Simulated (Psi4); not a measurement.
# U-wB97M-V/cc-pVTZ run of C2HO (ethynyloxy radical)

Aim: the energy change on altering one bond length of C2HO (ethynyloxy radical) at U-wB97M-V/cc-pVTZ, from 2 runs. 

The calculation is run with Psi4 1.11.

1 further run of the same task is left out (set aside as unsound or not needed).

**1. The molecule**

C2HO: 4 atoms, total charge 0, spin state doublet. SMILES: `C#C[O]`. The shape is that of a PBE0-D4/def2-TZVP optimisation.

Bond lengths: C1–C2 1.288 Å, C2–O3 1.167 Å, C1–H4 1.072 Å. Angles: C1–C2–O3 170.9°, C2–C1–H4 137.7°.

**2. A single-point energy at U-wB97M-V/cc-pVTZ**

File c2ho.xyz:

```xyz
4
C2HO
C     -0.562500     0.217400    -0.417800
C      0.342300    -0.396600     0.262400
O      1.068800    -1.106500     0.836800
H     -0.793100     1.225500    -0.701600
```

File run.py:

```python
import numpy as np
from ase.calculators.psi4 import Psi4
from ase.io import read

a = read('c2ho.xyz')
calc = Psi4(atoms=a, method='wb97m-v', basis='cc-pVTZ', memory='1600MB', num_threads=1, charge=0, multiplicity=2, label='calc', reference='uks')
calc.psi4.set_options({'puream': True, 'e_convergence': 1e-09, 'd_convergence': 1e-08, 'scf_type': 'pk', 'dft_radial_points': 99, 'dft_spherical_points': 590, 'maxiter': 100})
a.calc = calc

print(f'energy: {a.get_potential_energy():.6f} eV')
```

Run with:

```
python run.py
```

calc.dat:

```text
[...]
  Running in c1 symmetry.
[...]
  Nuclear repulsion =   52.604309608544852
[...]
  Multiplicity = 2
[...]
  Nalpha       = 11
  Nbeta        = 10
[...]
    Number of basis functions: 104
[...]
   @UKS iter   1:  -151.86498253039409   -7.16911e-01   3.89870e-03 DIIS/ADIIS
[...]
   @UKS iter  14:  -151.93120401731187   -9.97602e-12   8.10195e-09 DIIS
[...]
   @S^2 Observed:                7.590198000E-01
[...]
    Orbital Energies [Eh]
    ---------------------
    Alpha Occupied:
       1A    -19.412737     2A    -10.472630     3A    -10.393405
       4A     -1.260527     5A     -0.915186     6A     -0.667572
       7A     -0.623994     8A     -0.591990     9A     -0.571036
      10A     -0.384659    11A     -0.372600
    Alpha Virtual:
      12A      0.091440    13A      0.122393    14A      0.127523
      15A      0.198692    16A      0.290423    17A      0.343408
      18A      0.365648    19A      0.394942    20A      0.426728
      21A      0.427845    22A      0.486622    23A      0.549109
      24A      0.591720    25A      0.610182    26A      0.649927
[...]
  @UKS Final Energy:  -151.93120401731187
   => Energetics <=
    Nuclear Repulsion Energy =             52.6043096085448525
    One-Electron Energy =                -309.4395277170164036
    Two-Electron Energy =                 118.9272748482650286
    DFT Exchange-Correlation Energy =     -14.1098478934499774
    Empirical Dispersion Energy =           0.0000000000000000
    VV10 Nonlocal Energy =                  0.0865871363446425
    Total Energy =                       -151.9312040173118703
[...]
 Multipole Moments:
 ------------------------------------------------------------------------------------
     Multipole            Electronic (a.u.)      Nuclear  (a.u.)        Total (a.u.)
 ------------------------------------------------------------------------------------
 L = 1.  Multiply by 2.5417464519 to convert [e a0] to [Debye]
 Dipole X            :          0.9588943           -1.0521430           -0.0932488
 Dipole Y            :         -0.9378684            1.5713089            0.6334405
 Dipole Z            :          0.7580865           -0.9021909           -0.1441044
 Magnitude           :                                                    0.6562837
[...]
```

On the terminal:

```text
energy: -4134.258642 eV
```

It took 87 s on 1 thread of AMD EPYC 7R43 (Zen 3), shared host; peak memory 0.83 GiB.

**3. The distorted shape, same level**

File job.dat:

```
memory 1.6 GB

molecule geom {
  0 2
  C     -0.780455     0.430375    -0.590124
  C      0.124345    -0.183625     0.090076
  O      1.068800    -1.106500     0.836800
  H     -1.011055     1.438475    -0.873924
  symmetry c1
  no_reorient
  no_com
}

set basis cc-pVTZ
set reference uks
set puream true
set e_convergence 1e-09
set d_convergence 1e-08
set scf_type pk
set dft_radial_points 99
set dft_spherical_points 590
set maxiter 100

energy_value, wavefunction = energy('wb97m-v', return_wfn=True)
```

Run with:

```
psi4 job.dat job.out -n 1
```

job.out:

```text
[...]
  Running in c1 symmetry.
[...]
  Nuclear repulsion =   46.166846053474181
[...]
  Multiplicity = 2
[...]
  Nalpha       = 11
  Nbeta        = 10
[...]
    Number of basis functions: 104
[...]
   @UKS iter   1:  -151.77165549573431   -1.12353e+00   3.64295e-03 DIIS/ADIIS
[...]
   @UKS iter  18:  -151.83693526566759   -4.63274e-12   7.23093e-09 DIIS
[...]
   @S^2 Observed:                7.840374515E-01
[...]
    Orbital Energies [Eh]
    ---------------------
    Alpha Occupied:
       1A    -19.445179     2A    -10.478095     3A    -10.418798
       4A     -1.137388     5A     -0.913588     6A     -0.676192
       7A     -0.590487     8A     -0.536597     9A     -0.503031
      10A     -0.414264    11A     -0.402225
    Alpha Virtual:
      12A      0.046960    13A      0.081427    14A      0.083824
      15A      0.144499    16A      0.259085    17A      0.351737
      18A      0.351999    19A      0.375419    20A      0.405023
      21A      0.446591    22A      0.484760    23A      0.519894
      24A      0.576318    25A      0.618934    26A      0.654551
[...]
  @UKS Final Energy:  -151.83693526566759
   => Energetics <=
    Nuclear Repulsion Energy =             46.1668460534741811
    One-Electron Energy =                -296.8917724768190851
    Two-Electron Energy =                 112.7360771183611092
    DFT Exchange-Correlation Energy =     -13.9348486386952111
    Empirical Dispersion Energy =           0.0000000000000000
    VV10 Nonlocal Energy =                  0.0867626780114216
    Total Energy =                       -151.8369352656675630
[...]
 Multipole Moments:
 ------------------------------------------------------------------------------------
     Multipole            Electronic (a.u.)      Nuclear  (a.u.)        Total (a.u.)
 ------------------------------------------------------------------------------------
 L = 1.  Multiply by 2.5417464519 to convert [e a0] to [Debye]
 Dipole X            :         -7.1618246            6.8080880           -0.3537366
 Dipole Y            :         11.9445011          -11.2117923            0.7327088
 Dipole Z            :         -5.6592463            5.3293829           -0.3298633
 Magnitude           :                                                    0.8779530
[...]
```

Run time: 1.7 min. Hardware: 1 thread of AMD EPYC 7R43 (Zen 3), shared host; peak memory 0.81 GiB.

**4. Summary of results**

Level: U-wB97M-V/cc-pVTZ.

| quantity | value |
| --- | --- |
| first shape: total energy | -151.93120 Eh |
| first shape: dipole moment | 1.67 D |
| first shape: HOMO energy (highest over α and β) | -9.62 eV |
| first shape: LUMO energy (lowest over α and β) | -2.11 eV |
| first shape: ⟨S²⟩ | 0.759 |
| distorted shape: total energy | -151.83694 Eh |
| distorted shape: dipole moment | 2.23 D |
| distorted shape: HOMO energy (highest over α and β) | -10.47 eV |
| distorted shape: LUMO energy (lowest over α and β) | -2.88 eV |
| distorted shape: ⟨S²⟩ | 0.784 |
| energy change with the C2–O3 bond stretched from 1.167 to 1.517 Å | 2.565 eV |

With the C2–O3 bond stretched from 1.167 to 1.517 Å the energy rises by 2.57 eV (248 kJ/mol). The first shape isn't relaxed at this level, so the change isn't measured from a minimum.
